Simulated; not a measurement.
A nudged elastic band was laid between two geometries of FH$_{4}$NSi (7 atoms, charge 0, multiplicity 1).

The calculation used RKS B3LYP-D4/def2-SVP.

* movable images: 9
* climbing image: yes
* spring: 5.0 eV/Å²
* optimiser: quadratic models (default)
* start path: through a guess of the saddle point
* force threshold: 0.05 eV/Å
* iteration limit: 60
* end points: relaxed

Image 0:

```xyz
7
Properties=species:S:1:pos:R:3
Si 0.384 0.049 0.118
N 0.804 0.095 1.777
H 0.098 0.193 2.500
H 1.625 -0.387 2.129
H 1.622 0.219 -0.682
H -0.643 1.090 -0.134
F -0.279 -1.366 -0.365
```

Image 10:

```xyz
7
Properties=species:S:1:pos:R:3
Si 0.050 0.306 -0.543
N 1.154 -0.033 1.214
H 0.559 -0.636 1.791
H 1.360 0.818 1.743
H 2.034 -0.527 1.051
H -0.879 1.154 0.364
F -0.666 -1.188 -0.278
```

(1) Which bonds break or form, and what moves?

(2) Give the energies along the band, and the barrier.

(3) What is the geometry of the highest image?

The band took 26 iterations and about 5 core-minutes.

## Answers

(1) Bonds broken: Si1–H5. Bonds formed: N2–H5.

(2) The forces met the threshold. The highest image is number 7 of 0 to 10, 3.17 eV above the first end and 1.64 eV above the last; the last end lies 1.53 eV above the first. The profile has 2 maxima (images 3, 7) with wells between them (image 5): this band takes more than one step, which may be the mechanism or a detour left from its start path. Neighbouring images differ by up to 1.9 eV, so the band resolves the path poorly. A vibrational analysis at the climbing image gives one clearly imaginary mode, 1503i cm⁻¹: a first-order saddle point. The orbitals stay closed-shell, which can raise the energy where a bond breaks towards radicals; this wasn't checked here.

```tsv
image	path coordinate (Å)	energy (eV)	Si1–H5 (Å)	N2–H5 (Å)
0	0.00	0.00	1.48	2.59
1	0.67	0.07	1.49	2.58
2	1.35	0.16	1.49	2.62
3	2.02	0.18	1.49	2.73
4	2.70	0.09	1.49	2.71
5	3.37	0.05	1.48	2.51
6	4.05	1.22	1.48	2.01
7	4.72	3.17	1.65	1.38
8	5.58	1.66	2.43	1.02
9	6.43	1.56	2.71	1.02
10	7.28	1.53	2.68	1.02
```

(3) 
```xyz
7
Properties=species:S:1:pos:R:3
Si 0.213 -0.131 -0.225
N 0.977 0.006 1.494
H 1.232 -0.872 1.948
H 0.853 0.750 2.190
H 1.750 -0.147 0.363
H -0.242 1.300 -0.327
F -1.170 -1.012 -0.101
```

The run took 4.7 min on 1 thread of Intel(R) Xeon(R) Platinum 8488C (Sapphire Rapids), with other jobs on the host, peak memory 0.14 GiB.
